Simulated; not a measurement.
BiOI (P4/nmm, No. 129) was calculated with r²SCAN0 (PAW).

Run with plane-wave cutoff 520 eV, 6×6×4 k mesh (along the axes of the cell as run), Fermi–Dirac smearing 0.01 eV, scalar-relativistic PAW data made under PBE.

Cell (measured lattice):

```
CELL_PARAMETERS angstrom
      3.99399     0.00000     0.00000
      0.00000     3.99399     0.00000
      0.00000     0.00000     9.15486
ATOMIC_POSITIONS crystal
  Bi 0.50000 0.00000 0.13358
  Bi 0.00000 0.50000 0.86642
  O  0.50000 0.50000 0.00000
  O  0.00000 0.00000 0.00000
  I  0.50000 0.00000 0.66586
  I  0.00000 0.50000 0.33414
```

Question: Give the computed band gap, smallest direct gap on the k points sampled and direct gap at Γ.

Answer: 
* **band gap**: 3.23 eV
* **smallest direct gap on the k points sampled**: 3.48 eV
* **direct gap at Γ**: 3.88 eV

Note: cell and atoms aren't relaxed at this level (largest force component 0.45 eV/Å, pressure -0.9 GPa).

Spin–orbit coupling is not included; with these elements it can move the gap by several tenths of an eV or more.

Static lattice: no zero-point or thermal effects.

Computing time: about 23 core-minutes (a rough figure).

The program is a code for electronic structure.
